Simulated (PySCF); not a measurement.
Gas-phase reaction: 2 CH3CHF2 + C4H8 (1-butene) = 3 C2H5F + C2HF

Computed with PySCF and rigid-rotor harmonic-oscillator thermochemistry at 1 bar. S°(298 K) at PBE0/def2-TZVP differs from the NASA 1993 table for C4H8 (1-butene) (-15 J/mol/K); whether the harmonic model or the table's entry is off was not settled. † marks an energy on the PBE0/def2-TZVP geometry and frequencies; other levels use their own. CCSD(T) freezes the core. 6-31G* has spherical d functions here. All species are closed-shell singlets. B3LYP is the form with VWN-RPA correlation. CCSD(T) isn't extrapolated to the basis-set limit. The harmonic model lacks anharmonicity and excited electronic states, which grow with temperature; levels with a mode under 35 cm⁻¹ are left out. Internal rotation in CH3CHF2, C4H8 (1-butene), C2H5F is treated as a harmonic vibration of one conformer, which makes the entropy rough.

ΔH° and ΔS° at 298 K: B3LYP/def2-TZVP† 273 kJ, 165 J/K; CCSD(T)/def2-SVP† 308 kJ, 165 J/K; HF/6-31G* 304 kJ, 164 J/K; M06-2X/def2-TZVP† 293 kJ, 165 J/K.

With the heat capacities included, give log10 K (1 bar) at 1000, 1400, 1600, 2000, 2500 K from B3LYP/def2-TZVP†, CCSD(T)/def2-SVP†, HF/6-31G*, M06-2X/def2-TZVP†.


```tsv
T (K)	B3LYP/def2-TZVP†	CCSD(T)/def2-SVP†	HF/6-31G*	M06-2X/def2-TZVP†
1000	-5.7	-7.5	-7.3	-6.7
1400	-1.7	-3.0	-2.8	-2.4
1600	-0.5	-1.6	-1.5	-1.1
2000	1.2	0.3	0.4	0.7
2500	2.6	1.8	1.9	2.1
```
